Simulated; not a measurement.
A calculation on antifluorite Na2Se returned lattice constant a 6.940 Å, bulk modulus 23.6 GPa, cohesive energy 1.96 eV/atom.

### Question
Which level of theory produced these numbers?
A) PBEsol
B) Hartree–Fock
C) r²SCAN
D) HSE06

### Answer
B, Hartree–Fock

The others give: PBEsol 6.772 Å, 25.2 GPa, 2.82 eV/atom; r²SCAN 6.783 Å, 26.2 GPa, 2.83 eV/atom; HSE06 6.801 Å, 25.5 GPa, 2.68 eV/atom.

Unless a cell is named, each level is at its own relaxed cell (Hartree–Fock 27.85, HSE06 26.21, PBEsol 25.88, r²SCAN 26.00 Å³/atom).

The program's density-functional and Hartree–Fock values are scalar-relativistic unless marked +SOC, with PAW data made under PBE.
